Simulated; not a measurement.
Rock-salt BaO: smallest direct gap on the k points sampled by level of theory

No measured value is used here.

```tsv
level (code)	value (eV)
LDA+SOC	1.86
BLYP	2.18
PBE+SOC	2.00
PBEsol+SOC	1.89
RPBE	2.16
B3LYP (VWN-RPA form)	3.77
HSE06+SOC	3.27
PBE0	4.05
Hartree–Fock	10.66
G0W0@HSE06	4.29
G0W0@PBE	3.63
```

Computed values are for a static lattice. Levels without +SOC have no spin–orbit coupling; where heavier elements are present it shifts gaps, mostly down, and can invert bands.  G0W0@HSE06: GW on a hybrid start was not checked against another program. Values are at the measured cell. Cutoffs and k meshes differ between the levels. The program's density-functional and Hartree–Fock values are scalar-relativistic unless marked +SOC, with PAW data made under PBE.

The program is an electronic-structure code.
